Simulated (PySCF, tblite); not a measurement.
# C2H4Cl2: changes of charge

Wanted: changes of charge for C2H4Cl2 (`ClCCCl`).

Computed with tblite 0.8.0 and PySCF 2.14.0 and routines of our own; the level stands in each step. Atoms count from 0.

## (1) The system as given

8 atoms, charge 0, multiplicity 1; geometry from: start built from the parent or by distance geometry.

## (2) Optimising the geometry with GFN2-xTB

What the job is given:

```
{"job": {"kind": "relax", "xc": "GFN2-xTB", "basis": "xTB"}, "charge": 0, "multiplicity": 1}
Cl    -1.912700     0.915500     0.334800
C     -0.698800    -0.309300     0.006400
C      0.705500     0.310300    -0.026200
Cl     1.926500    -0.907000    -0.360700
H     -0.945200    -0.812100    -0.904000
H     -0.763300    -1.058600     0.825200
H      0.752800     1.062700    -0.845000
H      0.953400     0.817300     0.920400
```

Started as:

```console
> OMP_NUM_THREADS=1 python redox_run.py task.json out
```

This one command runs all jobs of the session in turn.

Standard output:

```text
step      E/eV     max force
  0    -419.44299    1.548
  1    -419.48649    0.359
  2    -419.49160    0.183
  3    -419.49339    0.129
  4    -419.49475    0.117
  5    -419.49587    0.093
  6    -419.49629    0.054
  7    -419.49646    0.039
  8    -419.49659    0.044
  9    -419.49667    0.031
 10    -419.49670    0.012
 11    -419.49672    0.010
 12    -419.49673    0.012
 13    -419.49674    0.009
```

Along the way:

```csv
step,energy from step 0 (eV),largest force (eV/Å)
0,0.0000,1.5481
1,-0.0435,0.3590
2,-0.0486,0.1830
3,-0.0504,0.1288
4,-0.0518,0.1169
5,-0.0529,0.0930
6,-0.0533,0.0545
7,-0.0535,0.0392
8,-0.0536,0.0440
9,-0.0537,0.0314
10,-0.0537,0.0123
11,-0.0537,0.0099
12,-0.0537,0.0118
13,-0.0537,0.0095
```

Distances of close pairs at the start and the end, largest changes first:

```csv
bond,before (Å),after (Å),change (Å)
Cl0–C1,1.755,1.784,+0.029
C2–Cl3,1.756,1.784,+0.028
C2–H6,1.113,1.090,-0.023
C1–H5,1.112,1.090,-0.022
C1–C2,1.535,1.514,-0.021
C1–H4,1.069,1.090,+0.021
C2–H7,1.102,1.090,-0.012
```

The final coordinates are the input of the step that follows.

## (3) Harmonic vibrations with GFN2-xTB

What the job is given:

```
{"job": {"kind": "ir", "xc": "GFN2-xTB", "basis": "xTB"}, "charge": 0, "multiplicity": 1}
Cl    -1.910940     0.928752     0.333727
C     -0.679974    -0.324905     0.022629
C      0.684865     0.328318    -0.033663
Cl     1.917866    -0.920088    -0.355177
H     -0.932083    -0.802081    -0.924265
H     -0.741221    -1.050710     0.833444
H      0.741092     1.058464    -0.840955
H      0.938509     0.801075     0.915130
```

Standard output:

```text
mode    cm-1     km/mol
  1      95.3      8.04
  2     201.7      8.38
  3     282.1      0.00
  4     708.5     30.29
  5     754.7      0.00
  6     783.8      3.18
  7     977.4      0.00
  8    1061.8      0.00
  9    1089.6      1.04
 10    1203.0     20.41
 11    1222.6      0.00
 12    1256.5      0.00
 13    1431.6      5.99
 14    1443.7      0.00
 15    2982.4      0.00
 16    2982.5      0.00
 17    2993.4      5.58
 18    2996.4      0.15
ZPE 146.345  H(298)-E 161.992  G(298)-E 71.804 kJ/mol  S 302.49 J/(mol K)
```

Which atoms move in the most intense modes:

```csv
cm⁻¹,km/mol,atoms
95,8.0,"C2 27 %, C1 26 %, Cl3 14 %, Cl0 14 %"
202,8.4,"C2 29 %, C1 29 %, Cl0 14 %, Cl3 14 %"
708,30.3,"C1 33 %, C2 32 %, Cl0 14 %, Cl3 14 %"
784,3.2,"H4 23 %, H6 23 %, H5 22 %, H7 22 %"
1090,1.0,"H4 24 %, H5 24 %, H6 24 %, H7 24 %"
1203,20.4,"H4 22 %, H5 22 %, H6 21 %, H7 21 %"
1432,6.0,"H6 23 %, H7 23 %, H5 22 %, H4 22 %"
2993,5.6,"H5 26 %, H4 25 %, H6 24 %, H7 21 %"
```

## (4) Geometry optimisation at PBE0-D3(BJ)/def2-SVP

Settings changed since step 3:

```diff
@@ -1,2 +1,2 @@
-{"job": {"kind": "ir", "xc": "GFN2-xTB", "basis": "xTB"}, "charge": 0, "multiplicity": 1}
+{"job": {"xc": "PBE0", "basis": "def2-SVP", "d3": "d3bj", "grid": 1, "kind": "geom"}, "charge": 0, "multiplicity": 1}
 Cl    -1.910940     0.928752     0.333727
```

Standard output:

```text
step   0  E = -998.28006097  max force = 0.009879
step   1  E = -998.28034030  max force = 0.001929
step   2  E = -998.28034972  max force = 0.000056
optimisation converged
```

Wall time 6.9 s (1 thread of Arm Neoverse V1, shared host).

The steps of the relaxation:

```csv
step,energy from step 0 (eV),largest force component (eV/Å)
0,0.0000,0.5080
1,-0.0076,0.0992
2,-0.0079,0.0029
```

Close pairs (by a distance rule), those that changed most:

```csv
bond,before (Å),after (Å),change (Å)
C1–H4,1.090,1.098,+0.008
C1–H5,1.090,1.098,+0.008
C2–H6,1.090,1.098,+0.008
C2–H7,1.090,1.098,+0.008
C1–C2,1.514,1.510,-0.004
C2–Cl3,1.784,1.785,+0.001
Cl0–C1,1.784,1.785,+0.001
```

The end geometry stands in the next job.

```csv
at the end point,value
point group (found at 0.08 Å tolerance),C2h
"rotational constants (GHz, main isotopes)","29.358, 1.508, 1.461"
dipole moment (D),0.00
```

## (5) Harmonic vibrations (C₂H₄Cl₂): PBE0-D3(BJ)/def2-SVP

What the job is given:

```
{"job": {"xc": "PBE0", "basis": "def2-SVP", "d3": "d3bj", "grid": 2, "kind": "hessian"}, "charge": 0, "multiplicity": 1}
Cl    -1.907878     0.935241     0.367259
C     -0.681074    -0.316414     0.028768
C      0.685972     0.320980    -0.041049
Cl     1.912740    -0.930699    -0.379561
H     -0.940411    -0.799748    -0.922606
H     -0.727560    -1.064261     0.831648
H      0.732426     1.068837    -0.843921
H      0.945344     0.804311     0.910313
```

Standard output:

```text
coarse grid: 7904 points
cycle   1  E = -998.1610378226  dE =  2.167e-01  |g| = 2.452e-01  |ddm| = 2.700e+00
cycle   2  E = -998.1583699550  dE =  2.668e-03  |g| = 2.760e-01  |ddm| = 7.093e-01
cycle   3  E = -998.1778925302  dE = -1.952e-02  |g| = 4.847e-02  |ddm| = 3.684e-01
cycle   4  E = -998.1784892617  dE = -5.967e-04  |g| = 8.179e-03  |ddm| = 5.255e-02
cycle   5  E = -998.1785062433  dE = -1.698e-05  |g| = 6.991e-04  |ddm| = 1.022e-02
cycle   6  E = -998.1785063691  dE = -1.258e-07  |g| = 1.962e-04  |ddm| = 1.163e-03
final grid: 67400 points
cycle   7  E = -998.2803369307  dE = -1.249e-05  |g| = 4.986e-03  |ddm| = 1.496e-02
cycle   8  E = -998.2803339255  dE =  3.005e-06  |g| = 6.058e-03  |ddm| = 1.019e-02
cycle   9  E = -998.2803433197  dE = -9.394e-06  |g| = 7.946e-04  |ddm| = 5.819e-03
cycle  10  E = -998.2803434861  dE = -1.664e-07  |g| = 2.808e-05  |ddm| = 1.185e-03
cycle  11  E = -998.2803434863  dE = -1.692e-10  |g| = 8.552e-06  |ddm| = 3.578e-05
cycle  12  E = -998.2803434863  dE = -7.731e-12  |g| = 1.230e-06  |ddm| = 1.046e-05
converged SCF energy = -998.2803434863

mode    cm-1
  1     123.2
  2     216.8
  3     308.9
  4     759.5
  5     783.0
  6     796.0
  7    1003.8
  8    1096.3
  9    1125.2
 10    1234.0
 11    1279.8
 12    1329.2
 13    1469.4
 14    1471.7
 15    3112.8
 16    3118.6
 17    3181.8
 18    3201.0
ZPE 153.188  H(298)-E 168.410  G(298)-E 79.080 kJ/mol  S 299.61 J/(mol K)
```

Run time: 67 s. Hardware: 1 thread of Arm Neoverse V1, shared host; peak memory 1.3 GiB.

Zero-point energy 153.19 kJ/mol (xTB gave 146.34).

## (6) Single point (C2H4Cl2): wB97X-D3(BJ)/ma-def2-TZVP

Geometry: PBE0-D3(BJ)/def2-SVP.

Settings changed since step 5:

```diff
@@ -1,2 +1,2 @@
-{"job": {"xc": "PBE0", "basis": "def2-SVP", "d3": "d3bj", "grid": 2, "kind": "hessian"}, "charge": 0, "multiplicity": 1}
+{"job": {"kind": "sp", "xc": "wB97X", "basis": "ma-def2-TZVP", "d3": "d3bj", "grid": 2}, "charge": 0, "multiplicity": 1}
 Cl    -1.907878     0.935241     0.367259
```

Standard output:

```text
coarse grid: 7904 points
cycle   1  E = -999.0996716489  dE =  3.701e-01  |g| = 4.170e-01  |ddm| = 1.872e+00
cycle   2  E = -999.1134637010  dE = -1.379e-02  |g| = 4.100e-01  |ddm| = 6.220e-01
cycle   3  E = -999.1517998522  dE = -3.834e-02  |g| = 2.536e-02  |ddm| = 2.566e-01
cycle   4  E = -999.1521099021  dE = -3.100e-04  |g| = 8.520e-03  |ddm| = 4.456e-02
cycle   5  E = -999.1521498414  dE = -3.994e-05  |g| = 2.780e-03  |ddm| = 1.889e-02
cycle   6  E = -999.1521539472  dE = -4.106e-06  |g| = 6.947e-04  |ddm| = 6.652e-03
final grid: 67400 points
cycle   7  E = -999.1392606400  dE = -3.691e-05  |g| = 6.479e-03  |ddm| = 2.779e-02
cycle   8  E = -999.1392631890  dE = -2.549e-06  |g| = 2.917e-03  |ddm| = 5.099e-03
cycle   9  E = -999.1392639441  dE = -7.551e-07  |g| = 1.626e-04  |ddm| = 1.940e-03
cycle  10  E = -999.1392639544  dE = -1.028e-08  |g| = 7.706e-05  |ddm| = 2.970e-04
cycle  11  E = -999.1392639563  dE = -1.851e-09  |g| = 2.646e-05  |ddm| = 1.060e-04
converged SCF energy = -999.1392639563
```

Run time: 6 s. Hardware: 1 thread of Arm Neoverse V1, shared host; peak memory 0.64 GiB.

## (7) Single point (C2H4Cl2+ (doublet)): wB97X-D3(BJ)/ma-def2-TZVP

Geometry: PBE0-D3(BJ)/def2-SVP, that of another charge or spin state.

Settings changed since step 6:

```diff
@@ -1,2 +1,2 @@
-{"job": {"kind": "sp", "xc": "wB97X", "basis": "ma-def2-TZVP", "d3": "d3bj", "grid": 2}, "charge": 0, "multiplicity": 1}
+{"job": {"kind": "sp", "xc": "wB97X", "basis": "ma-def2-TZVP", "d3": "d3bj", "grid": 2}, "charge": 1, "multiplicity": 2}
 Cl    -1.907878     0.935241     0.367259
```

Standard output:

```text
final grid: 67400 points
cycle   1  E = -998.7202152641  dE = -5.959e-10  |g| = 2.825e-05  |ddm| = 5.277e-05
converged SCF energy = -998.7202152641
```

Run time: 38 s. Hardware: 1 thread of Arm Neoverse V1, shared host; peak memory 0.69 GiB.

## (8) Geometry optimisation with GFN2-xTB

This step treats C2H4Cl2+ (doublet), labelled `ClCC[Cl+]` (the label fixes atoms and charge, not where charge and spin sit).

What the job is given:

```
{"job": {"kind": "relax", "xc": "GFN2-xTB", "basis": "xTB"}, "charge": 1, "multiplicity": 2}
Cl    -1.891600     0.929100     0.362000
C     -0.691800    -0.307800     0.005800
C      0.703400     0.313400    -0.037900
Cl     1.910200    -0.916100    -0.400200
H     -0.943600    -0.803600    -0.911300
H     -0.738600    -1.066000     0.822900
H      0.732800     1.074700    -0.854900
H      0.956800     0.813300     0.915300
```

Standard output:

```text
step      E/eV     max force
  0    -405.05999    1.218
  1    -405.08539    0.275
  2    -405.08998    0.212
  3    -405.09575    0.233
  4    -405.09988    0.226
  5    -405.10274    0.123
  6    -405.10376    0.081
  7    -405.10433    0.077
  8    -405.10473    0.077
  9    -405.10493    0.041
 10    -405.10498    0.012
 11    -405.10499    0.010
 12    -405.10500    0.009
```

Relaxation path:

```csv
step,energy from step 0 (eV),largest force (eV/Å)
0,0.0000,1.2180
1,-0.0254,0.2749
2,-0.0300,0.2116
3,-0.0358,0.2325
4,-0.0399,0.2263
5,-0.0427,0.1234
6,-0.0438,0.0812
7,-0.0443,0.0773
8,-0.0447,0.0769
9,-0.0449,0.0412
10,-0.0450,0.0124
11,-0.0450,0.0102
12,-0.0450,0.0095
```

Distances of close pairs at the start and the end, largest changes first:

```csv
bond,before (Å),after (Å),change (Å)
C1–H4,1.073,1.098,+0.026
C2–H6,1.117,1.098,-0.019
C1–H5,1.116,1.098,-0.018
Cl0–C1,1.760,1.774,+0.014
C2–Cl3,1.760,1.774,+0.013
C1–C2,1.528,1.516,-0.012
C2–H7,1.106,1.098,-0.008
```

The final coordinates are the input of the step that follows.

## (9) Infrared spectrum with GFN2-xTB

What the job is given:

```
{"job": {"kind": "ir", "xc": "GFN2-xTB", "basis": "xTB"}, "charge": 1, "multiplicity": 2}
Cl    -1.939520     0.913892     0.362435
C     -0.688757    -0.298786     0.027921
C      0.698550     0.306745    -0.051489
Cl     1.950877    -0.901063    -0.396033
H     -0.969550    -0.794277    -0.910859
H     -0.758845    -1.055071     0.821050
H      0.764187     1.067703    -0.840380
H      0.980733     0.797929     0.889075
```

Standard output:

```text
mode    cm-1     km/mol
  1      71.6      8.23
  2     214.6      3.46
  3     289.5      0.00
  4     680.4     25.40
  5     716.1     16.98
  6     719.6      0.11
  7     758.1      0.00
  8    1011.9      0.62
  9    1016.5      0.00
 10    1109.0      0.00
 11    1165.2     19.16
 12    1204.1      0.04
 13    1269.8      0.00
 14    1313.6    129.03
 15    2872.1      0.11
 16    2884.9     95.10
 17    2893.0      0.29
 18    2900.9    133.43
ZPE 138.115  H(298)-E 154.170  G(298)-E 61.738 kJ/mol  S 310.02 J/(mol K)
```

The strongest bands and the atoms that carry them (share of the mass-weighted mode):

```csv
cm⁻¹,km/mol,atoms
72,8.2,"C2 25 %, C1 25 %, Cl3 13 %, Cl0 13 %"
215,3.5,"C2 29 %, C1 29 %, Cl3 14 %, Cl0 14 %"
680,25.4,"H7 22 %, H6 21 %, H4 21 %, H5 21 %"
716,17.0,"C1 34 %, C2 33 %, Cl0 14 %, Cl3 14 %"
1165,19.2,"H5 22 %, H4 22 %, H6 21 %, H7 21 %"
1314,129.0,"H5 23 %, H4 23 %, H6 23 %, H7 23 %"
2885,95.1,"H6 25 %, H5 23 %, H7 23 %, H4 19 %"
2901,133.4,"H7 27 %, H6 25 %, H4 23 %, H5 20 %"
```

(Part 1 of 2 ends here.)
